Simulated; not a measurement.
**H8Si3: molecular dynamics**

Aim: follow the molecule's vibrations and see whether its bonds hold. The start is relaxed first. Runs: 100 steps of 0.25 fs at constant energy, with velocities drawn for 1000 K; 100 steps of 0.25 fs at constant energy (fourth-order Milne integrator), with velocities drawn for 3000 K; 100 steps of 0.25 fs at constant energy (fourth-order Milne integrator), with velocities drawn for 700 K. SMILES of the start: [SiH3][SiH2][SiH3].

Method: RKS PBE0-D4/6-31G.

## 1. The starting structure

Bond lengths: Si1–Si2 2.220 Å, Si2–H3 1.460 Å, Si2–H4 1.460 Å, Si2–H5 1.460 Å, Si1–H6 1.460 Å, Si1–H7 1.459 Å, Si1–Si8 2.218 Å, Si8–H9 1.460 Å, Si8–H10 1.460 Å, Si8–H11 1.460 Å. Angles (14 of 18 angles, heavy atoms first): Si2–Si1–Si8 109.5°, Si1–Si2–H3 109.5°, Si1–Si2–H4 109.5°, Si1–Si2–H5 109.5°, Si2–Si1–H6 109.5°, Si2–Si1–H7 109.5°, H6–Si1–Si8 109.5°, H7–Si1–Si8 109.5°, Si1–Si8–H9 109.5°, Si1–Si8–H10 109.5°, Si1–Si8–H11 109.5°, H3–Si2–H4 109.4°, H3–Si2–H5 109.4°, H4–Si2–H5 109.4°.

As a file:

```xyz
11

Si    0.0000    0.0000    0.0000
Si    0.0000    0.0000    2.2200
H    -1.3148   -0.4067    2.7074
H     1.0096   -0.9353    2.7074
H     0.3052    1.3420    2.7074
H     1.3768    0.0000   -0.4862
H    -0.6877    1.1914   -0.4862
Si   -1.0456   -1.8115   -0.7393
H    -1.7029   -2.4846    0.3772
H    -2.0454   -1.4265   -1.7311
H    -0.0777   -2.7173   -1.3511
```

## 2. Preparing the start

input.yaml

```yaml
crystal:
  periodic: [false, false, false]
  atoms:
    - { symbol: Si, position_ang: [0.0, 0.0, 0.0] }
    - { symbol: Si, position_ang: [0.0, 0.0, 2.22] }
    - { symbol: H, position_ang: [-1.3148, -0.4067, 2.7074] }
    - { symbol: H, position_ang: [1.0096, -0.9353, 2.7074] }
    - { symbol: H, position_ang: [0.3052, 1.342, 2.7074] }
    - { symbol: H, position_ang: [1.3768, 0.0, -0.4862] }
    - { symbol: H, position_ang: [-0.6877, 1.1914, -0.4862] }
    - { symbol: Si, position_ang: [-1.0456, -1.8115, -0.7393] }
    - { symbol: H, position_ang: [-1.7029, -2.4846, 0.3772] }
    - { symbol: H, position_ang: [-2.0454, -1.4265, -1.7311] }
    - { symbol: H, position_ang: [-0.0777, -2.7173, -1.3511] }
basis:
  gaussian: { orbitals: "6-31G" }
hamiltonian:
  xc: pbe0
  dispersion: d4
relax:
  f_tol: 0.02
  max_steps: 40
```

Command:

```
dft run input.yaml --threads 1 --pin off --max-ram 2048MiB --backend cpu --events-out ev --progress --plain --runs-dir out
```

What it wrote, cut to the lines that bear on the results:

```text
Warning: RAYON_NUM_THREADS=1 ignored (pool sized by the plan → 1); use --threads N
[...]
Functional definition: PBE0
[...]
713 factors; integrals over basis functions are off by at most 1.6e-4 eV
[...]
mean field -23748.54491850 eV, -872.7429284129 hartree, gradient 7.9e-5 eV, S^2 0.000000; 0 other end points of the search recorded, 0 dependent functions left out
[...]
reference -23748.54494973 eV, -872.7429295608 hartree; 25, 25 occupied and 30, 30 virtual orbitals, 713 factors
relax step   1: F+E_penalty+E_count = -23748.75928450 eV  Δ(F+E_penalty+E_count) = +0.000e0 eV  max|allowed force component| = 8.160e-1 eV/Å  Δτ_max = 0.0000 Å  (18 SCF iters, accepted)
[...]
relax step   4: F+E_penalty+E_count = -23749.19132305 eV  Δ(F+E_penalty+E_count) = -2.470e-3 eV  max|allowed force component| = 2.052e-2 eV/Å  Δτ_max = 0.0252 Å  (18 SCF iters, accepted)
[...]
relax step   7: F+E_penalty+E_count = -23749.20586550 eV  Δ(F+E_penalty+E_count) = -3.846e-3 eV  max|allowed force component| = 1.024e-1 eV/Å  Δτ_max = 0.0180 Å  (19 SCF iters, accepted)
[...]
relax step  10: F+E_penalty+E_count = -23749.21773577 eV  Δ(F+E_penalty+E_count) = -2.467e-3 eV  max|allowed force component| = 1.019e-1 eV/Å  Δτ_max = 0.0503 Å  (20 SCF iters, accepted)
[...]
relax step  13: F+E_penalty+E_count = -23749.22568051 eV  Δ(F+E_penalty+E_count) = -7.633e-4 eV  max|allowed force component| = 7.369e-2 eV/Å  Δτ_max = 0.0743 Å  (20 SCF iters, accepted)
[...]
relax step  15: F+E_penalty+E_count = -23749.22679208 eV  Δ(F+E_penalty+E_count) = -5.241e-4 eV  max|allowed force component| = 1.518e-2 eV/Å  Δτ_max = 0.0293 Å  (20 SCF iters, accepted)
713 factors; integrals over basis functions are off by at most 1.8e-4 eV
[...]
mean field -23749.02367683 eV, -872.7605224570 hartree, gradient 7.8e-5 eV, S^2 0.000000; 1 other end points of the search recorded, 0 dependent functions left out
[...]
reference -23749.02370951 eV, -872.7605236581 hartree; 25, 25 occupied and 30, 30 virtual orbitals, 713 factors
Total energy: -23749.22682476 eV, -872.7679880058 hartree
Atom 0 at    -0.202693     0.124065    -0.001071 Å, force     0.006807    -0.009603    -0.007465 eV/Å
Atom 1 at     0.170545     0.003261     2.321181 Å, force    -0.003009     0.005566     0.009009 eV/Å
Atom 2 at    -1.131551    -0.216110     3.042880 Å, force     0.007788    -0.000872    -0.002878 eV/Å
Atom 3 at     1.086723    -1.146620     2.641650 Å, force    -0.002863     0.005494    -0.004182 eV/Å
Atom 4 at     0.795903     1.271131     2.835438 Å, force    -0.003631    -0.004690     0.001142 eV/Å
Atom 5 at     1.091739     0.443908    -0.701712 Å, force     0.000773     0.001805     0.000057 eV/Å
Atom 6 at    -1.166971     1.241798    -0.298955 Å, force    -0.001708     0.004589     0.004825 eV/Å
Atom 7 at    -1.062745    -1.900384    -0.842968 Å, force    -0.015179    -0.003355     0.002317 eV/Å
Atom 8 at    -2.336606    -2.261171    -0.127560 Å, force     0.005417     0.003413    -0.003527 eV/Å
Atom 9 at    -1.354530    -1.796550    -2.314697 Å, force     0.001414     0.000795    -0.001701 eV/Å
Atom 10 at    -0.072313    -3.011828    -0.628687 Å, force     0.004190    -0.003141     0.002404 eV/Å
Dipole moment:     0.001884     0.007198    -0.003158 e Å
```

It took 66 s on 1 thread of Arm Neoverse N1, shared host; peak memory 0.12 GiB.

Relaxation path:

```csv
step,energy from step 1 (eV),largest force component (eV/Å)
1,0.0000,0.8160
2,-0.4067,0.2357
3,-0.4296,0.0701
4,-0.4320,0.0205
5,-0.4378,0.0119
6,-0.4427,0.1663
7,-0.4466,0.1024
8,-0.4529,0.0117
9,-0.4560,0.2020
10,-0.4585,0.1019
11,-0.4640,0.0079
12,-0.4656,0.0504
13,-0.4664,0.0737
14,-0.4670,0.0517
15,-0.4675,0.0152
```

Step 1 is the start.

After: Bond lengths: Si1–Si2 2.355 Å, Si2–H3 1.505 Å, Si2–H4 1.505 Å, Si2–H5 1.504 Å, Si1–H6 1.506 Å, Si1–H7 1.506 Å, Si1–Si8 2.355 Å, Si8–H9 1.505 Å, Si8–H10 1.504 Å, Si8–H11 1.504 Å. Angles (14 of 18 angles, heavy atoms first): Si2–Si1–Si8 111.5°, Si1–Si2–H3 110.1°, Si1–Si2–H4 110.2°, Si1–Si2–H5 111.1°, Si2–Si1–H6 109.5°, Si2–Si1–H7 109.5°, H6–Si1–Si8 109.3°, H7–Si1–Si8 109.5°, Si1–Si8–H9 110.2°, Si1–Si8–H10 111.2°, Si1–Si8–H11 110.1°, H3–Si2–H4 108.3°, H3–Si2–H5 108.6°, H4–Si2–H5 108.6°.

## 3. Run 1

100 steps of 0.25 fs at constant energy, with velocities drawn for 1000 K, from the relaxed start. H is given a mass of 2.014 u.

input.yaml

```yaml
crystal:
  periodic: [false, false, false]
  atoms:
    - { symbol: Si, position_ang: [-0.202693, 0.124065, -0.001071] }
    - { symbol: Si, position_ang: [0.170545, 0.003261, 2.321181] }
    - { symbol: H, position_ang: [-1.131551, -0.21611, 3.04288] }
    - { symbol: H, position_ang: [1.086723, -1.14662, 2.64165] }
    - { symbol: H, position_ang: [0.795903, 1.271131, 2.835438] }
    - { symbol: H, position_ang: [1.091739, 0.443908, -0.701712] }
    - { symbol: H, position_ang: [-1.166971, 1.241798, -0.298955] }
    - { symbol: Si, position_ang: [-1.062745, -1.900384, -0.842968] }
    - { symbol: H, position_ang: [-2.336606, -2.261171, -0.12756] }
    - { symbol: H, position_ang: [-1.35453, -1.79655, -2.314697] }
    - { symbol: H, position_ang: [-0.072313, -3.011828, -0.628687] }
basis:
  gaussian: { orbitals: "6-31G" }
hamiltonian:
  xc: pbe0
  dispersion: d4
md:
  timestep: 0.25
  n_steps: 100
  ensemble: nve
  temperature: 1000.0
  initial_velocities: maxwell_boltzmann
  seed: 531089
  masses: [{ species: H, mass: 2.014 }]
```

Command:

```
dft run input.yaml --threads 1 --pin off --max-ram 2048MiB --backend cpu --events-out ev --progress --plain --runs-dir out
```

What it wrote, cut to the lines that bear on the results:

```text
Warning: RAYON_NUM_THREADS=1 ignored (pool sized by the plan → 1); use --threads N
[...]
[... 1 set-up line as earlier in the session ...]
[...]
712 factors; integrals over basis functions are off by at most 1.8e-4 eV
[...]
mean field -23749.02367541 eV, -872.7605224048 hartree, gradient 6.5e-6 eV, S^2 0.000000; 0 other end points of the search recorded, 0 dependent functions left out
[...]
reference -23749.02370737 eV, -872.7605235794 hartree; 25, 25 occupied and 30, 30 virtual orbitals, 712 factors
md step     0: t =     0.00 fs  T =  1000.0 K  F+E_penalty+E_count = -23749.22679067 eV  E_kin = 1.163340 eV  conserved = -23748.06345068 eV  (20 SCF iters)
[...]
md step    12: t =     3.00 fs  T =   873.3 K  F+E_penalty+E_count = -23749.07921634 eV  E_kin = 1.015924 eV  conserved = -23748.06329226 eV  (19 SCF iters)
[...]
md step    24: t =     6.00 fs  T =   729.2 K  F+E_penalty+E_count = -23748.91156835 eV  E_kin = 0.848329 eV  conserved = -23748.06323940 eV  (19 SCF iters)
[...]
md step    36: t =     9.00 fs  T =   658.7 K  F+E_penalty+E_count = -23748.82972191 eV  E_kin = 0.766347 eV  conserved = -23748.06337541 eV  (19 SCF iters)
[...]
md step    47: t =    11.75 fs  T =   494.7 K  F+E_penalty+E_count = -23748.63882562 eV  E_kin = 0.575541 eV  conserved = -23748.06328499 eV  (19 SCF iters)
md step    48: t =    12.00 fs  T =   477.2 K  F+E_penalty+E_count = -23748.61844637 eV  E_kin = 0.555174 eV  conserved = -23748.06327270 eV  (19 SCF iters)
```

## 4. The log goes on: dynamics from the start

The log, continued, cut to the lines that bear on the results:

```text
md step    49: t =    12.25 fs  T =   459.9 K  F+E_penalty+E_count = -23748.59833339 eV  E_kin = 0.535073 eV  conserved = -23748.06326056 eV  (19 SCF iters)
[...]
md step    62: t =    15.50 fs  T =   317.4 K  F+E_penalty+E_count = -23748.43239257 eV  E_kin = 0.369208 eV  conserved = -23748.06318473 eV  (19 SCF iters)
[...]
md step    75: t =    18.75 fs  T =   371.6 K  F+E_penalty+E_count = -23748.49561207 eV  E_kin = 0.432307 eV  conserved = -23748.06330508 eV  (19 SCF iters)
[...]
md step    88: t =    22.00 fs  T =   401.4 K  F+E_penalty+E_count = -23748.53039265 eV  E_kin = 0.467015 eV  conserved = -23748.06337730 eV  (19 SCF iters)
[...]
md step    99: t =    24.75 fs  T =   320.4 K  F+E_penalty+E_count = -23748.43594154 eV  E_kin = 0.372708 eV  conserved = -23748.06323316 eV  (19 SCF iters)
[...]
Atom 1 at     0.156656     0.091545     2.362275 Å, force    -0.317038    -1.794664    -1.229744 eV/Å
Atom 2 at    -1.147854    -0.499412     2.782773 Å, force    -0.337478     0.041944     0.228525 eV/Å
Atom 3 at     1.008135    -1.173395     2.251113 Å, force     0.063723     0.230231     0.316480 eV/Å
Atom 4 at     0.658878     0.860678     3.497233 Å, force     0.361916     0.888325     0.179618 eV/Å
Atom 5 at     1.279898     0.411299    -0.649484 Å, force    -0.593396    -0.200127     0.125780 eV/Å
Atom 6 at    -0.962016     1.250909    -0.533590 Å, force    -1.008422     1.227660    -0.552953 eV/Å
Atom 7 at    -1.125543    -2.013138    -0.820713 Å, force     0.743572     2.234573    -0.864163 eV/Å
Atom 8 at    -2.146024    -2.665284    -0.026975 Å, force    -0.704260    -0.260872     0.737065 eV/Å
Atom 9 at    -1.732396    -1.577409    -2.171162 Å, force     0.140089    -0.266718     0.482107 eV/Å
Atom 10 at    -0.049770    -2.970234    -1.110833 Å, force     0.499146    -0.396012    -0.055048 eV/Å
Dipole moment:    -0.039768     0.083470    -0.007814 e Å
```

Run time: 7.4 min. Hardware: 1 thread of Arm Neoverse N1, shared host; peak memory 0.12 GiB.

## 5. What the atoms did

The trajectory, every 4 steps (energies from step 0):

```csv
time (fs),T (K),potential energy change (meV/atom),total energy change (meV/atom)
0.0,1000,0.0,0.00
1.0,983,1.8,0.00
2.0,937,6.7,0.01
3.0,873,13.4,0.01
4.0,810,20.1,0.02
5.0,760,25.4,0.02
6.0,729,28.7,0.02
7.0,710,30.7,0.01
8.0,690,32.7,0.01
9.0,659,36.1,0.01
10.0,610,41.2,0.01
11.0,547,47.9,0.01
12.0,477,55.3,0.02
13.0,411,62.3,0.02
14.0,358,67.9,0.02
15.0,325,71.4,0.02
16.0,315,72.5,0.02
17.0,325,71.4,0.02
18.0,350,68.8,0.02
19.0,379,65.7,0.01
20.0,402,63.3,0.01
21.0,411,62.3,0.01
22.0,401,63.3,0.01
23.0,376,66.0,0.01
24.0,342,69.6,0.02
25.0,315,72.5,0.02
```

time (fs), T (K) and a bar:
```
      0.0       1000 ##############################
      1.0        983 #############################
      2.2        922 ###########################
      3.2        857 ########################
      4.2        796 #####################
      5.5        743 ###################
      6.5        719 ##################
      7.5        701 #################
      8.8        668 ###############
      9.8        624 ##############
     10.8        564 ###########
     12.0        477 #######
     13.0        411 ####
     14.2        348 #
     15.2        321 
     16.2        316 
     17.5        336 #
     18.5        364 ##
     19.5        392 ###
     20.8        410 ####
     21.8        406 ####
     22.8        383 ###
     24.0        342 #
     25.0        315
```

## 6. Frames from the trajectory

Positions (Å) and forces (eV/Å):

```xyz
11
time_fs=3.0 T=873 dE=0.1476
Si   -0.196    0.137   -0.004    1.271   -0.982    0.078
Si    0.169    0.022    2.317    0.273   -0.468    0.201
H    -1.109   -0.262    3.030   -0.307   -0.043    0.064
H     1.071   -1.163    2.609   -0.086    0.126   -0.099
H     0.786    1.192    3.018    0.058    0.234   -0.184
H     1.127    0.494   -0.694   -0.354   -0.265    0.168
H    -1.077    1.214   -0.333   -1.042    1.106   -0.295
Si   -1.078   -1.917   -0.835    0.565    0.635   -0.852
H    -2.284   -2.347   -0.138   -0.731   -0.116    0.420
H    -1.366   -1.793   -2.327   -0.046    0.071    0.337
H    -0.096   -3.017   -0.732    0.400   -0.297    0.160
11
time_fs=6.2 T=724 dE=0.3216
Si   -0.185    0.147   -0.007    1.365   -0.987    0.045
Si    0.168    0.041    2.314    0.416   -0.521    0.745
H    -1.098   -0.315    3.019   -0.378   -0.031   -0.007
H     1.051   -1.174    2.569   -0.079    0.171   -0.157
H     0.778    1.115    3.205   -0.079    0.090   -0.605
H     1.150    0.535   -0.678   -0.422   -0.443    0.184
H    -1.027    1.234   -0.384   -1.172    1.161   -0.322
Si   -1.092   -1.933   -0.829    0.820    0.702   -1.045
H    -2.261   -2.445   -0.129   -0.778   -0.061    0.474
H    -1.381   -1.786   -2.325   -0.146    0.142    0.435
H    -0.104   -3.036   -0.837    0.452   -0.223    0.251
11
time_fs=9.5 T=637 dE=0.4229
Si   -0.169    0.155   -0.010    0.127    0.157   -0.258
Si    0.168    0.058    2.313    0.186   -0.528    1.366
H    -1.105   -0.368    3.007   -0.165    0.080   -0.195
H     1.027   -1.178    2.522    0.031    0.102   -0.151
H     0.766    1.044    3.361   -0.218   -0.054   -1.047
H     1.153    0.555   -0.653   -0.145   -0.453    0.018
H    -1.032    1.306   -0.449   -0.278   -0.074    0.122
Si   -1.103   -1.946   -0.827    0.659    0.064   -0.502
H    -2.274   -2.544   -0.099   -0.061    0.319    0.072
H    -1.404   -1.772   -2.303   -0.276    0.205    0.227
H    -0.091   -3.065   -0.928    0.141    0.183    0.346
11
time_fs=12.5 T=443 dE=0.6481
Si   -0.154    0.162   -0.014   -0.993    0.843   -0.348
Si    0.169    0.071    2.317   -0.212   -0.696    1.577
H    -1.119   -0.413    2.988    0.067    0.205   -0.333
H     1.007   -1.177    2.471    0.161   -0.010   -0.104
H     0.745    0.976    3.460   -0.214    0.018   -1.206
H     1.149    0.553   -0.629    0.285   -0.347   -0.221
H    -1.051    1.372   -0.504    0.368   -0.943    0.468
Si   -1.111   -1.958   -0.826    0.556   -0.469    0.092
H    -2.289   -2.622   -0.067    0.519    0.656   -0.271
H    -1.437   -1.750   -2.272   -0.385    0.243   -0.082
H    -0.071   -3.084   -0.998   -0.153    0.499    0.427
11
time_fs=15.5 T=317 dE=0.7944
Si   -0.142    0.171   -0.018   -1.538    0.935   -0.245
Si    0.169    0.083    2.325   -0.562   -1.044    1.228
H    -1.130   -0.450    2.955    0.165    0.275   -0.346
H     0.993   -1.175    2.416    0.239   -0.068   -0.037
H     0.716    0.910    3.508   -0.062    0.289   -1.000
H     1.157    0.537   -0.615    0.563   -0.248   -0.374
H    -1.055    1.400   -0.540    0.597   -1.200    0.581
Si   -1.118   -1.972   -0.825    0.583   -0.508    0.351
H    -2.284   -2.673   -0.045    0.696    0.771   -0.372
H    -1.486   -1.717   -2.244   -0.419    0.227   -0.226
H    -0.058   -3.083   -1.049   -0.262    0.572    0.441
11
time_fs=18.8 T=372 dE=0.7312
Si   -0.133    0.185   -0.024   -1.199    0.541   -0.094
Si    0.167    0.092    2.338   -0.754   -1.583    0.231
H    -1.136   -0.477    2.902    0.068    0.247   -0.212
H     0.989   -1.177    2.355    0.219    0.000    0.058
H     0.682    0.853    3.514    0.234    0.737   -0.368
H     1.191    0.506   -0.617    0.354   -0.248   -0.289
H    -1.033    1.375   -0.551    0.430   -0.876    0.444
Si   -1.123   -1.988   -0.823    0.652    0.136    0.081
H    -2.247   -2.691   -0.039    0.420    0.588   -0.166
H    -1.559   -1.671   -2.223   -0.306    0.106   -0.027
H    -0.056   -3.054   -1.083   -0.117    0.353    0.343
11
time_fs=22.0 T=401 dE=0.6964
Si   -0.129    0.200   -0.030   -0.005   -0.507    0.215
Si    0.163    0.095    2.352   -0.665   -1.975   -0.880
H    -1.138   -0.492    2.840   -0.169    0.136    0.019
H     0.996   -1.178    2.297    0.131    0.147    0.184
H     0.660    0.833    3.501    0.467    1.063    0.253
H     1.241    0.463   -0.632   -0.198   -0.267   -0.045
H    -0.990    1.308   -0.542   -0.239    0.130   -0.016
Si   -1.125   -2.003   -0.821    0.741    1.321   -0.519
H    -2.190   -2.681   -0.040   -0.234    0.125    0.331
H    -1.647   -1.620   -2.203   -0.072   -0.095    0.321
H    -0.058   -3.009   -1.101    0.243   -0.078    0.138
11
time_fs=25.0 T=315 dE=0.7974
Si   -0.126    0.212   -0.035    1.152   -1.704    0.632
Si    0.157    0.091    2.362   -0.317   -1.795   -1.230
H    -1.148   -0.499    2.783   -0.338    0.042    0.229
H     1.008   -1.173    2.251    0.064    0.230    0.317
H     0.659    0.861    3.497    0.362    0.888    0.180
H     1.280    0.411   -0.649   -0.593   -0.200    0.126
H    -0.962    1.251   -0.534   -1.008    1.228   -0.553
Si   -1.125   -2.013   -0.821    0.744    2.235   -0.864
H    -2.146   -2.665   -0.027   -0.704   -0.261    0.737
H    -1.732   -1.577   -2.171    0.140   -0.267    0.482
H    -0.050   -2.970   -1.111    0.499   -0.396   -0.055
```

Reading of run 1. The total energy strays from its start by at most 0.02 meV/atom, under 0.1 % of the mean kinetic energy, so a step of 0.25 fs is short enough over this time. The bonding pattern survives the run.

## 7. Run 2

100 steps of 0.25 fs at constant energy (fourth-order milne integrator), with velocities drawn for 3000 K, from the relaxed start.

input.yaml: that of step 3 with these lines changed.

```diff
@@ -22,6 +22,5 @@
   n_steps: 100
-  ensemble: nve
-  temperature: 1000.0
+  ensemble: nve_milne
+  temperature: 3000.0
   initial_velocities: maxwell_boltzmann
-  seed: 531089
-  masses: [{ species: H, mass: 2.014 }]
+  seed: 94457
```

Command:

```
dft run input.yaml --threads 1 --pin off --max-ram 2048MiB --backend cpu --events-out ev --progress --plain --runs-dir out
```

What it wrote, cut to the lines that bear on the results:

```text
Warning: RAYON_NUM_THREADS=1 ignored (pool sized by the plan → 1); use --threads N
[...]
[... 1 set-up line as earlier in the session ...]
[...]
712 factors; integrals over basis functions are off by at most 1.8e-4 eV
[...]
mean field -23749.02367541 eV, -872.7605224048 hartree, gradient 6.5e-6 eV, S^2 0.000000; 0 other end points of the search recorded, 0 dependent functions left out
[...]
reference -23749.02370737 eV, -872.7605235794 hartree; 25, 25 occupied and 30, 30 virtual orbitals, 712 factors
md step     0: t =     0.00 fs  T =  3000.0 K  F+E_penalty+E_count = -23749.22679067 eV  E_kin = 3.490020 eV  conserved = -23745.73677070 eV  (20 SCF iters)
[...]
md step    12: t =     3.00 fs  T =  2269.2 K  F+E_penalty+E_count = -23748.37663764 eV  E_kin = 2.639836 eV  conserved = -23745.73680211 eV  (22 SCF iters, 3 dispersion substeps)
[...]
md step    24: t =     6.00 fs  T =  1668.9 K  F+E_penalty+E_count = -23747.67825164 eV  E_kin = 1.941442 eV  conserved = -23745.73680926 eV  (22 SCF iters, 3 dispersion substeps)
[...]
md step    36: t =     9.00 fs  T =  1564.9 K  F+E_penalty+E_count = -23747.55733861 eV  E_kin = 1.820537 eV  conserved = -23745.73680147 eV  (22 SCF iters, 3 dispersion substeps)
[...]
md step    48: t =    12.00 fs  T =  1302.3 K  F+E_penalty+E_count = -23747.25177921 eV  E_kin = 1.514970 eV  conserved = -23745.73680889 eV  (24 SCF iters, 3 dispersion substeps)
md step    49: t =    12.25 fs  T =  1276.7 K  F+E_penalty+E_count = -23747.22199359 eV  E_kin = 1.485184 eV  conserved = -23745.73680931 eV  (24 SCF iters, 3 dispersion substeps)
```

## 8. More of the same log: dynamics from the start

The log, continued, cut to the lines that bear on the results:

```text
md step    50: t =    12.50 fs  T =  1257.5 K  F+E_penalty+E_count = -23747.19967605 eV  E_kin = 1.462866 eV  conserved = -23745.73681025 eV  (24 SCF iters, 3 dispersion substeps)
[...]
md step    62: t =    15.50 fs  T =  1705.3 K  F+E_penalty+E_count = -23747.72067374 eV  E_kin = 1.983868 eV  conserved = -23745.73680530 eV  (24 SCF iters, 3 dispersion substeps)
[...]
md step    74: t =    18.50 fs  T =  1499.9 K  F+E_penalty+E_count = -23747.48169005 eV  E_kin = 1.744883 eV  conserved = -23745.73680740 eV  (22 SCF iters, 3 dispersion substeps)
[...]
md step    86: t =    21.50 fs  T =  1103.3 K  F+E_penalty+E_count = -23747.02037999 eV  E_kin = 1.283564 eV  conserved = -23745.73681634 eV  (23 SCF iters, 3 dispersion substeps)
[...]
Atom 1 at     0.176741    -0.079042     2.353058 Å, force    -0.457810    -0.840953    -0.510350 eV/Å
Atom 2 at    -0.812280    -0.272233     3.488637 Å, force    -0.213020     0.687373    -0.283785 eV/Å
Atom 3 at     0.532901    -1.596275     2.304880 Å, force     0.440197     0.831172    -0.262532 eV/Å
Atom 4 at     1.278172     0.873327     2.725933 Å, force     0.140912    -0.242180     0.264038 eV/Å
Atom 5 at     1.461643     0.563109    -0.242447 Å, force    -1.836161     0.163960    -0.222590 eV/Å
Atom 6 at    -0.941151     1.785190    -0.442353 Å, force     0.292773    -0.417409     0.068901 eV/Å
Atom 7 at    -1.096790    -2.179736    -0.873986 Å, force    -1.128806     1.908561    -0.590263 eV/Å
Atom 8 at    -2.583425    -2.313502    -0.520955 Å, force     0.190629     0.438814    -0.047602 eV/Å
Atom 9 at    -1.237801    -2.571783    -2.457042 Å, force     0.863207     0.175292     1.668641 eV/Å
Atom 10 at    -0.574676    -2.937661     0.310179 Å, force     0.698148    -0.433528    -0.460972 eV/Å
Dipole moment:     0.008472     0.050978    -0.076209 e Å
```

Run time: 7.5 min. Hardware: 1 thread of Arm Neoverse N1, shared host; peak memory 0.12 GiB.

(Continued in part 2 of 2.)
